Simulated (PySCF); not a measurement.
# ClFH3Si−, cut into parts across a bond: interaction energy, part 3 of 4

PySCF 2.14.0. Atoms count from 0, parts from 1. Earlier steps stand in the parts before.

### Step 7. Coupled-cluster interaction energy: CCSD(T) and MP2, 2.12 Å

What the job is given:

```
{"job": {"kind": "intercc", "basis": "aug-cc-pVDZ", "basis_mid": "aug-cc-pVTZ", "basis_large": "aug-cc-pVQZ"}, "charge": -1, "multiplicity": 1, "parts": [{"atoms": "0-4", "charge": 0, "multiplicity": 1}, {"atoms": "5-5", "charge": -1, "multiplicity": 1}]}
Si    -0.494726    -0.181708    -0.098106
Cl     1.763753     0.507810     0.596986
H     -0.795312    -0.159798     1.357493
H      0.194783    -1.365426    -0.674507
H     -0.496857     1.096851    -0.856140
F     -2.437158    -0.770400    -0.694807
```

With the program's defaults for keys left out, this is: CCSD(T)/aug-cc-pVDZ and MP2/aug-cc-pVTZ, aug-cc-pVQZ counterpoise interaction energy, frozen core, gas phase.

Standard output:

```text
part 1, own basis, geometry of the cluster: E = -750.1878924286 (as before)

part 2, own basis, geometry of the cluster: E = -99.4507998838 (as before)

part 1, own basis, relaxed alone: E = -750.2588507444 (as before)

part 2, own basis, relaxed alone: E = -99.4507998838 (as before)

cluster
final grid: 6200 points
cycle   1  E = -849.7695556215  dE = -6.823e-02  |g| = 1.442e-01  |ddm| = 1.698e+00
cycle   2  E = -849.7779819392  dE = -8.426e-03  |g| = 8.323e-02  |ddm| = 4.844e-01
cycle   3  E = -849.7797531398  dE = -1.771e-03  |g| = 3.339e-02  |ddm| = 1.300e-01
cycle   4  E = -849.7804809509  dE = -7.278e-04  |g| = 7.391e-03  |ddm| = 1.218e-01
cycle   5  E = -849.7805187714  dE = -3.782e-05  |g| = 2.671e-03  |ddm| = 2.704e-02
cycle   6  E = -849.7805224972  dE = -3.726e-06  |g| = 5.037e-04  |ddm| = 1.089e-02
cycle   7  E = -849.7805226664  dE = -1.692e-07  |g| = 1.133e-04  |ddm| = 2.063e-03
cycle   8  E = -849.7805226726  dE = -6.229e-09  |g| = 2.588e-05  |ddm| = 4.082e-04
cycle   9  E = -849.7805226731  dE = -5.058e-10  |g| = 6.713e-06  |ddm| = 1.151e-04
converged SCF energy = -849.7805226731

part 1 in the basis of the cluster
final grid: 6200 points
cycle   1  E = -750.1879926039  dE = -9.875e-05  |g| = 1.576e-03  |ddm| = 4.928e-01
cycle   2  E = -750.1879934371  dE = -8.332e-07  |g| = 1.785e-04  |ddm| = 4.980e-02
cycle   3  E = -750.1879934530  dE = -1.593e-08  |g| = 2.064e-05  |ddm| = 6.046e-03
cycle   4  E = -750.1879934532  dE = -2.027e-10  |g| = 6.934e-06  |ddm| = 2.378e-04
converged SCF energy = -750.1879934532

part 2 in the basis of the cluster
final grid: 6200 points
cycle   1  E = -99.4509020503  dE = -9.687e-05  |g| = 2.087e-03  |ddm| = 2.544e-01
cycle   2  E = -99.4509036322  dE = -1.582e-06  |g| = 3.065e-04  |ddm| = 3.166e-02
cycle   3  E = -99.4509036984  dE = -6.614e-08  |g| = 8.549e-05  |ddm| = 6.622e-03
cycle   4  E = -99.4509037007  dE = -2.353e-09  |g| = 3.319e-05  |ddm| = 6.331e-04
cycle   5  E = -99.4509037013  dE = -5.504e-10  |g| = 4.166e-06  |ddm| = 3.999e-04
converged SCF energy = -99.4509037013

Interaction energy (kcal/mol)
  counterpoise      -87.385
  uncorrected       -88.408
  dispersion part     0.000
  deformation        41.096
  binding           -46.288

Decomposition of the uncorrected value (kcal/mol)
  electrostatic     -87.388
  Pauli              48.086
  orbital           -49.694
  dispersion          0.000
  correlation         0.587

Charge of each part in the cluster: -0.175 -0.825
part 1, own basis, geometry of the cluster: E = -750.1954365477 (as before)

part 2, own basis, geometry of the cluster: E = -99.4574528722 (as before)

part 1, own basis, relaxed alone: E = -750.2676553958 (as before)

part 2, own basis, relaxed alone: E = -99.4574528722 (as before)

cluster
final grid: 6200 points
cycle   1  E = -849.7841892899  dE = -6.852e-02  |g| = 1.454e-01  |ddm| = 9.173e-01
cycle   2  E = -849.7927025392  dE = -8.513e-03  |g| = 8.381e-02  |ddm| = 3.299e-01
cycle   3  E = -849.7944859335  dE = -1.783e-03  |g| = 3.395e-02  |ddm| = 1.142e-01
cycle   4  E = -849.7952197903  dE = -7.339e-04  |g| = 7.553e-03  |ddm| = 1.050e-01
cycle   5  E = -849.7952591636  dE = -3.937e-05  |g| = 2.740e-03  |ddm| = 2.516e-02
cycle   6  E = -849.7952629057  dE = -3.742e-06  |g| = 5.599e-04  |ddm| = 1.000e-02
cycle   7  E = -849.7952631138  dE = -2.081e-07  |g| = 1.163e-04  |ddm| = 3.063e-03
cycle   8  E = -849.7952631209  dE = -7.134e-09  |g| = 2.579e-05  |ddm| = 4.034e-04
cycle   9  E = -849.7952631214  dE = -4.884e-10  |g| = 5.988e-06  |ddm| = 1.209e-04
converged SCF energy = -849.7952631214

part 1 in the basis of the cluster
final grid: 6200 points
cycle   1  E = -750.1954538974  dE = -1.583e-05  |g| = 6.299e-04  |ddm| = 3.147e-01
cycle   2  E = -750.1954539883  dE = -9.090e-08  |g| = 5.805e-05  |ddm| = 2.470e-02
cycle   3  E = -750.1954539895  dE = -1.164e-09  |g| = 5.225e-06  |ddm| = 2.831e-03
cycle   4  E = -750.1954539895  dE = -1.285e-11  |g| = 1.376e-06  |ddm| = 1.678e-04
converged SCF energy = -750.1954539895

part 2 in the basis of the cluster
final grid: 6200 points
cycle   1  E = -99.4574904627  dE = -3.171e-05  |g| = 1.126e-03  |ddm| = 2.535e-01
cycle   2  E = -99.4574909817  dE = -5.190e-07  |g| = 1.613e-04  |ddm| = 3.033e-02
cycle   3  E = -99.4574910069  dE = -2.526e-08  |g| = 6.388e-05  |ddm| = 4.826e-03
cycle   4  E = -99.4574910081  dE = -1.210e-09  |g| = 1.734e-05  |ddm| = 3.248e-04
cycle   5  E = -99.4574910084  dE = -2.871e-10  |g| = 2.106e-06  |ddm| = 2.663e-04
converged SCF energy = -99.4574910084

Interaction energy (kcal/mol)
  counterpoise      -88.327
  uncorrected       -88.866
  dispersion part     0.000
  deformation        42.135
  binding           -46.193

Decomposition of the uncorrected value (kcal/mol)
  electrostatic     -87.774
  Pauli              48.386
  orbital           -49.948
  dispersion          0.000
  correlation         0.470

Charge of each part in the cluster: -0.175 -0.825
part 1 in the basis of the cluster: E(HF) = -750.161668865  E2 = -0.263253022  E(CCSD corr) = -0.299965258  (T) = -0.008776689
part 2 in the basis of the cluster: E(HF) = -99.428418565  E2 = -0.239003012  E(CCSD corr) = -0.235725960  (T) = -0.006408094
cluster: E(HF) = -849.729240067  E2 = -0.498221238  E(CCSD corr) = -0.530688917  (T) = -0.014317339

Counterpoise interaction energy (kcal/mol)
  hf_small                 -87.320
  mp2_small                -84.788
  ccsd_small               -84.181
  ccsdt_small              -83.636
  hf_large                 -89.306
  mp2_large                -88.327
  hf_middle                -88.871
  mp2_middle               -87.385
  scs_mp2_large            -87.683
  mp2_limit                -88.698
  ccsdt_less_mp2             1.151
  ccsdt_limit_estimate     -87.546
  bsse_mp2_large             0.539
```

Run time: 1.8 min. Hardware: 1 thread of Arm Neoverse V1, shared host; peak memory 1.4 GiB.

Contacts at this geometry (a selection, picked against the atoms' radii; other short pairs can be missing):

```tsv
atoms	distance (Å)	kind (by distance and angle)	angle (°)
Si0···F5	2.12	tetrel bond	180
```

Differences are taken before rounding.

```tsv
method	interaction energy (kcal/mol)	from CCSD(T), limit estimate (kcal/mol)
HF/aug-cc-pVDZ	-87.32	+0.23
MP2/aug-cc-pVDZ	-84.79	+2.76
CCSD/aug-cc-pVDZ	-84.18	+3.37
CCSD(T)/aug-cc-pVDZ	-83.64	+3.91
HF/aug-cc-pVQZ	-89.31	-1.76
MP2/aug-cc-pVQZ	-88.33	-0.78
SCS-MP2/aug-cc-pVQZ	-87.68	-0.14
MP2, extrapolated	-88.70	-1.15
CCSD(T), limit estimate	-87.55	0
```

These energies keep the parts at their geometry in the cluster; deforming them to it costs 42.13 kcal/mol (MP2).

### Step 8. Coupled-cluster interaction energy: CCSD(T) and MP2, 1.52 Å

Settings changed since step 7:

```diff
@@ -6,2 +6,2 @@
 H     -0.496857     1.096851    -0.856140
-F     -2.437158    -0.770400    -0.694807
+F     -1.893277    -0.605567    -0.527731
```

Method: CCSD(T)/aug-cc-pVDZ and MP2/aug-cc-pVTZ, aug-cc-pVQZ counterpoise interaction energy, frozen core, gas phase.

Standard output:

```text
part 1, own basis, geometry of the cluster: E = -750.1878924286 (as before)

part 2, own basis, geometry of the cluster: E = -99.4507998838 (as before)

part 1, own basis, relaxed alone: E = -750.2588507444 (as before)

part 2, own basis, relaxed alone: E = -99.4507998838 (as before)

cluster
final grid: 6200 points
cycle   1  E = -849.7859201399  dE = -1.971e-01  |g| = 2.259e-01  |ddm| = 7.010e+00
cycle   2  E = -849.8020477612  dE = -1.613e-02  |g| = 1.261e-01  |ddm| = 1.166e+00
cycle   3  E = -849.8046965335  dE = -2.649e-03  |g| = 3.435e-02  |ddm| = 3.485e-01
cycle   4  E = -849.8052908537  dE = -5.943e-04  |g| = 4.648e-03  |ddm| = 2.110e-01
cycle   5  E = -849.8053031794  dE = -1.233e-05  |g| = 1.367e-03  |ddm| = 4.358e-02
cycle   6  E = -849.8053039858  dE = -8.063e-07  |g| = 3.248e-04  |ddm| = 1.257e-02
cycle   7  E = -849.8053040377  dE = -5.198e-08  |g| = 7.398e-05  |ddm| = 1.993e-03
cycle   8  E = -849.8053040409  dE = -3.174e-09  |g| = 1.685e-05  |ddm| = 4.264e-04
cycle   9  E = -849.8053040412  dE = -2.597e-10  |g| = 4.907e-06  |ddm| = 8.634e-05
converged SCF energy = -849.8053040412

part 1 in the basis of the cluster
final grid: 6200 points
cycle   1  E = -750.1881332652  dE = -2.382e-04  |g| = 2.786e-03  |ddm| = 8.197e-01
cycle   2  E = -750.1881347777  dE = -1.513e-06  |g| = 2.737e-04  |ddm| = 6.794e-02
cycle   3  E = -750.1881348025  dE = -2.484e-08  |g| = 3.441e-05  |ddm| = 7.273e-03
cycle   4  E = -750.1881348030  dE = -5.060e-10  |g| = 1.240e-05  |ddm| = 4.076e-04
converged SCF energy = -750.1881348030

part 2 in the basis of the cluster
final grid: 6200 points
cycle   1  E = -99.4509701193  dE = -1.639e-04  |g| = 2.858e-03  |ddm| = 3.077e-01
cycle   2  E = -99.4509725340  dE = -2.415e-06  |g| = 3.847e-04  |ddm| = 2.734e-02
cycle   3  E = -99.4509726233  dE = -8.930e-08  |g| = 6.614e-05  |ddm| = 4.459e-03
cycle   4  E = -99.4509726261  dE = -2.835e-09  |g| = 3.739e-05  |ddm| = 1.059e-03
cycle   5  E = -99.4509726265  dE = -3.893e-10  |g| = 6.158e-06  |ddm| = 2.703e-04
converged SCF energy = -99.4509726265

Interaction energy (kcal/mol)
  counterpoise      -94.051
  uncorrected       -96.103
  dispersion part     0.000
  deformation        41.096
  binding           -52.955

Decomposition of the uncorrected value (kcal/mol)
  electrostatic    -237.319
  Pauli             268.607
  orbital          -135.833
  dispersion          0.000
  correlation         8.442

Charge of each part in the cluster: -0.255 -0.745
part 1, own basis, geometry of the cluster: E = -750.1954365477 (as before)

part 2, own basis, geometry of the cluster: E = -99.4574528722 (as before)

part 1, own basis, relaxed alone: E = -750.2676553958 (as before)

part 2, own basis, relaxed alone: E = -99.4574528722 (as before)

cluster
final grid: 6200 points
cycle   1  E = -849.8035429160  dE = -1.986e-01  |g| = 2.289e-01  |ddm| = 2.926e+00
cycle   2  E = -849.8197951200  dE = -1.625e-02  |g| = 1.281e-01  |ddm| = 4.899e-01
cycle   3  E = -849.8224757911  dE = -2.681e-03  |g| = 3.504e-02  |ddm| = 1.585e-01
cycle   4  E = -849.8230762550  dE = -6.005e-04  |g| = 4.820e-03  |ddm| = 1.140e-01
cycle   5  E = -849.8230890086  dE = -1.275e-05  |g| = 1.448e-03  |ddm| = 1.760e-02
cycle   6  E = -849.8230898827  dE = -8.742e-07  |g| = 3.474e-04  |ddm| = 4.982e-03
cycle   7  E = -849.8230899415  dE = -5.873e-08  |g| = 8.042e-05  |ddm| = 1.638e-03
cycle   8  E = -849.8230899452  dE = -3.787e-09  |g| = 1.902e-05  |ddm| = 6.008e-04
cycle   9  E = -849.8230899456  dE = -3.311e-10  |g| = 5.520e-06  |ddm| = 1.226e-04
converged SCF energy = -849.8230899456

part 1 in the basis of the cluster
final grid: 6200 points
cycle   1  E = -750.1954975304  dE = -5.750e-05  |g| = 1.459e-03  |ddm| = 6.944e-01
cycle   2  E = -750.1954978145  dE = -2.841e-07  |g| = 1.478e-04  |ddm| = 4.887e-02
cycle   3  E = -750.1954978193  dE = -4.736e-09  |g| = 2.259e-05  |ddm| = 5.146e-03
cycle   4  E = -750.1954978194  dE = -1.844e-10  |g| = 6.499e-06  |ddm| = 3.840e-04
converged SCF energy = -750.1954978194

part 2 in the basis of the cluster
final grid: 6200 points
cycle   1  E = -99.4575096108  dE = -4.964e-05  |g| = 1.420e-03  |ddm| = 2.000e-01
cycle   2  E = -99.4575103337  dE = -7.228e-07  |g| = 1.882e-04  |ddm| = 2.315e-02
cycle   3  E = -99.4575103659  dE = -3.226e-08  |g| = 6.595e-05  |ddm| = 4.636e-03
cycle   4  E = -99.4575103674  dE = -1.446e-09  |g| = 2.142e-05  |ddm| = 4.864e-04
cycle   5  E = -99.4575103677  dE = -3.472e-10  |g| = 2.533e-06  |ddm| = 3.947e-04
converged SCF energy = -99.4575103677

Interaction energy (kcal/mol)
  counterpoise      -97.937
  uncorrected       -99.045
  dispersion part     0.000
  deformation        42.135
  binding           -55.802

Decomposition of the uncorrected value (kcal/mol)
  electrostatic    -236.040
  Pauli             266.131
  orbital          -136.887
  dispersion          0.000
  correlation         7.751

Charge of each part in the cluster: -0.256 -0.744
part 1 in the basis of the cluster: E(HF) = -750.162256954  E2 = -0.264693010  E(CCSD corr) = -0.301403503  (T) = -0.008934322
part 2 in the basis of the cluster: E(HF) = -99.428692592  E2 = -0.240211437  E(CCSD corr) = -0.236887189  (T) = -0.006653154
cluster: E(HF) = -849.737392686  E2 = -0.484304485  E(CCSD corr) = -0.519384775  (T) = -0.012383575

Counterpoise interaction energy (kcal/mol)
  hf_small                 -91.894
  mp2_small                -78.968
  ccsd_small               -80.031
  ccsdt_small              -78.020
  hf_large                -106.728
  mp2_large                -97.937
  hf_middle               -104.290
  mp2_middle               -94.051
  scs_mp2_large            -97.267
  mp2_limit                -98.993
  ccsdt_less_mp2             0.947
  ccsdt_limit_estimate     -98.046
  bsse_mp2_large             1.108
```

It took 1.8 min on 1 thread of Arm Neoverse V1, shared host; peak memory 1.4 GiB.

Contacts at this geometry (a selection, picked against the atoms' radii; other short pairs can be missing):

```tsv
atoms	distance (Å)	kind (by distance and angle)	angle (°)
Si0···F5	1.52	bonding distance	–
```

Differences are taken before rounding.

```tsv
method	interaction energy (kcal/mol)	from CCSD(T), limit estimate (kcal/mol)
HF/aug-cc-pVDZ	-91.89	+6.15
MP2/aug-cc-pVDZ	-78.97	+19.08
CCSD/aug-cc-pVDZ	-80.03	+18.01
CCSD(T)/aug-cc-pVDZ	-78.02	+20.03
HF/aug-cc-pVQZ	-106.73	-8.68
MP2/aug-cc-pVQZ	-97.94	+0.11
SCS-MP2/aug-cc-pVQZ	-97.27	+0.78
MP2, extrapolated	-98.99	-0.95
CCSD(T), limit estimate	-98.05	0
```

These energies keep the parts at their geometry in the cluster; deforming them to it costs 42.13 kcal/mol (MP2).

At this geometry Si0 and F5 of different parts are bonded (1.52 Å), so this energy is mostly that of cutting a chemical bond between strained fragments, not an intermolecular interaction.

### Step 9. Coupled-cluster interaction energy: CCSD(T) and MP2, 2.54 Å

Settings changed since step 8:

```diff
@@ -6,2 +6,2 @@
 H     -0.496857     1.096851    -0.856140
-F     -1.893277    -0.605567    -0.527731
+F     -2.825645    -0.888139    -0.814147
```

Method: CCSD(T)/aug-cc-pVDZ and MP2/aug-cc-pVTZ, aug-cc-pVQZ counterpoise interaction energy, frozen core, gas phase.

Standard output:

```text
part 1, own basis, geometry of the cluster: E = -750.1878924286 (as before)

part 2, own basis, geometry of the cluster: E = -99.4507998838 (as before)

part 1, own basis, relaxed alone: E = -750.2588507444 (as before)

part 2, own basis, relaxed alone: E = -99.4507998838 (as before)

cluster
final grid: 6200 points
cycle   1  E = -849.7322373031  dE = -3.268e-02  |g| = 8.871e-02  |ddm| = 6.856e-01
cycle   2  E = -849.7364847241  dE = -4.247e-03  |g| = 4.544e-02  |ddm| = 2.540e-01
cycle   3  E = -849.7373565303  dE = -8.718e-04  |g| = 2.465e-02  |ddm| = 8.055e-02
cycle   4  E = -849.7377599669  dE = -4.034e-04  |g| = 6.712e-03  |ddm| = 7.406e-02
cycle   5  E = -849.7377961435  dE = -3.618e-05  |g| = 2.557e-03  |ddm| = 2.104e-02
cycle   6  E = -849.7378003637  dE = -4.220e-06  |g| = 4.821e-04  |ddm| = 7.930e-03
cycle   7  E = -849.7378005386  dE = -1.749e-07  |g| = 1.217e-04  |ddm| = 1.835e-03
cycle   8  E = -849.7378005481  dE = -9.498e-09  |g| = 2.947e-05  |ddm| = 4.358e-04
cycle   9  E = -849.7378005489  dE = -7.790e-10  |g| = 7.138e-06  |ddm| = 1.393e-04
converged SCF energy = -849.7378005489

part 1 in the basis of the cluster
final grid: 6200 points
cycle   1  E = -750.1879409091  dE = -4.772e-05  |g| = 1.030e-03  |ddm| = 3.680e-01
cycle   2  E = -750.1879414172  dE = -5.081e-07  |g| = 1.270e-04  |ddm| = 3.859e-02
cycle   3  E = -750.1879414279  dE = -1.070e-08  |g| = 1.228e-05  |ddm| = 4.691e-03
cycle   4  E = -750.1879414280  dE = -9.834e-11  |g| = 4.107e-06  |ddm| = 2.120e-04
converged SCF energy = -750.1879414280

part 2 in the basis of the cluster
final grid: 6200 points
cycle   1  E = -99.4508760619  dE = -7.168e-05  |g| = 1.712e-03  |ddm| = 2.845e-01
cycle   2  E = -99.4508772624  dE = -1.200e-06  |g| = 2.558e-04  |ddm| = 3.746e-02
cycle   3  E = -99.4508773136  dE = -5.128e-08  |g| = 8.335e-05  |ddm| = 6.077e-03
cycle   4  E = -99.4508773156  dE = -2.000e-09  |g| = 2.682e-05  |ddm| = 3.355e-04
cycle   5  E = -99.4508773161  dE = -4.724e-10  |g| = 3.357e-06  |ddm| = 2.546e-04
converged SCF energy = -99.4508773161

Interaction energy (kcal/mol)
  counterpoise      -62.010
  uncorrected       -62.646
  dispersion part     0.000
  deformation        41.096
  binding           -20.914

Decomposition of the uncorrected value (kcal/mol)
  electrostatic     -52.108
  Pauli              13.919
  orbital           -23.999
  dispersion          0.000
  correlation        -0.458

Charge of each part in the cluster: -0.107 -0.893
part 1, own basis, geometry of the cluster: E = -750.1954365477 (as before)

part 2, own basis, geometry of the cluster: E = -99.4574528722 (as before)

part 1, own basis, relaxed alone: E = -750.2676553958 (as before)

part 2, own basis, relaxed alone: E = -99.4574528722 (as before)

cluster
final grid: 6200 points
cycle   1  E = -849.7465422040  dE = -3.258e-02  |g| = 8.979e-02  |ddm| = 6.085e-01
cycle   2  E = -849.7508258173  dE = -4.284e-03  |g| = 4.577e-02  |ddm| = 2.251e-01
cycle   3  E = -849.7517050435  dE = -8.792e-04  |g| = 2.501e-02  |ddm| = 8.534e-02
cycle   4  E = -849.7521087519  dE = -4.037e-04  |g| = 6.868e-03  |ddm| = 6.902e-02
cycle   5  E = -849.7521468720  dE = -3.812e-05  |g| = 2.627e-03  |ddm| = 2.455e-02
cycle   6  E = -849.7521510979  dE = -4.226e-06  |g| = 5.352e-04  |ddm| = 9.326e-03
cycle   7  E = -849.7521513130  dE = -2.151e-07  |g| = 1.246e-04  |ddm| = 2.004e-03
cycle   8  E = -849.7521513238  dE = -1.077e-08  |g| = 2.968e-05  |ddm| = 5.272e-04
cycle   9  E = -849.7521513245  dE = -7.642e-10  |g| = 6.584e-06  |ddm| = 1.794e-04
converged SCF energy = -849.7521513245

part 1 in the basis of the cluster
final grid: 6200 points
cycle   1  E = -750.1954444436  dE = -7.271e-06  |g| = 4.020e-04  |ddm| = 1.957e-01
cycle   2  E = -750.1954444920  dE = -4.837e-08  |g| = 4.071e-05  |ddm| = 1.608e-02
cycle   3  E = -750.1954444926  dE = -6.977e-10  |g| = 3.329e-06  |ddm| = 1.853e-03
converged SCF energy = -750.1954444926

part 2 in the basis of the cluster
final grid: 6200 points
cycle   1  E = -99.4574813540  dE = -2.348e-05  |g| = 9.363e-04  |ddm| = 1.672e-01
cycle   2  E = -99.4574817803  dE = -4.263e-07  |g| = 1.442e-04  |ddm| = 2.229e-02
cycle   3  E = -99.4574818025  dE = -2.218e-08  |g| = 5.742e-05  |ddm| = 3.986e-03
cycle   4  E = -99.4574818035  dE = -1.001e-09  |g| = 1.568e-05  |ddm| = 3.048e-04
cycle   5  E = -99.4574818037  dE = -2.311e-10  |g| = 1.848e-06  |ddm| = 2.506e-04
converged SCF energy = -99.4574818037

Interaction energy (kcal/mol)
  counterpoise      -62.426
  uncorrected       -62.773
  dispersion part     0.000
  deformation        42.135
  binding           -20.291

Decomposition of the uncorrected value (kcal/mol)
  electrostatic     -52.184
  Pauli              13.866
  orbital           -23.967
  dispersion          0.000
  correlation        -0.489

Charge of each part in the cluster: -0.107 -0.893
part 1 in the basis of the cluster: E(HF) = -750.161385168  E2 = -0.262851213  E(CCSD corr) = -0.299539855  (T) = -0.008736093
part 2 in the basis of the cluster: E(HF) = -99.428361431  E2 = -0.238516887  E(CCSD corr) = -0.235258538  (T) = -0.006275542
cluster: E(HF) = -849.687772962  E2 = -0.500349085  E(CCSD corr) = -0.532271430  (T) = -0.014992380

Counterpoise interaction energy (kcal/mol)
  hf_small                 -61.513
  mp2_small                -60.873
  ccsd_small               -59.927
  ccsdt_small              -59.915
  hf_large                 -62.265
  mp2_large                -62.426
  hf_middle                -62.112
  mp2_middle               -62.010
  scs_mp2_large            -61.958
  mp2_limit                -62.618
  ccsdt_less_mp2             0.958
  ccsdt_limit_estimate     -61.659
  bsse_mp2_large             0.347
```

Run time: 1.9 min. Hardware: 1 thread of Arm Neoverse V1, shared host; peak memory 1.4 GiB.

Contacts at this geometry (a selection, picked against the atoms' radii; other short pairs can be missing):

```tsv
atoms	distance (Å)	kind (by distance and angle)	angle (°)
Si0···F5	2.54	tetrel bond	180
```

Differences are taken before rounding.

```tsv
method	interaction energy (kcal/mol)	from CCSD(T), limit estimate (kcal/mol)
HF/aug-cc-pVDZ	-61.51	+0.15
MP2/aug-cc-pVDZ	-60.87	+0.79
CCSD/aug-cc-pVDZ	-59.93	+1.73
CCSD(T)/aug-cc-pVDZ	-59.91	+1.74
HF/aug-cc-pVQZ	-62.26	-0.61
MP2/aug-cc-pVQZ	-62.43	-0.77
SCS-MP2/aug-cc-pVQZ	-61.96	-0.30
MP2, extrapolated	-62.62	-0.96
CCSD(T), limit estimate	-61.66	0
```

These energies keep the parts at their geometry in the cluster; deforming them to it costs 42.13 kcal/mol (MP2).

[end of part 3 of 4]
